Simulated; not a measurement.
Input:
A basis named .json is the Basis Set Exchange file of that set.

Input:
```yaml
crystal:
  periodic: [false, false, false]
  atoms:
    - {symbol: C, position_ang: [-0.02414292, 1.12315603, 0.01877293]}
    - {symbol: S, position_ang: [0.01525850, -0.70984264, -0.01186463]}
    - {symbol: H, position_ang: [-1.05021111, 1.51794223, 0.00835545]}
    - {symbol: H, position_ang: [0.46073541, 1.53526110, 0.91534586]}
    - {symbol: H, position_ang: [0.49019726, 1.56534275, -0.84650488]}
basis:
  gaussian:
    orbitals: cc-pV_T+d_Z.json
    fitting: {mean_field: def2-universal-jkfit, correlation: cc-pVTZ-RIFIT.json}
total_charge: -1
magnetization: {spin_polarized: false}
correlation: {method: mp2, electrons: outside_noble_gas}
```

What final total energy does it print?

-437.53437 Eh (RI-MP2/cc-pV(T+d)Z). The basis has 111 functions.

It need not be the lowest isomer of its formula. Whether it binds its extra electron was not tested at this geometry.
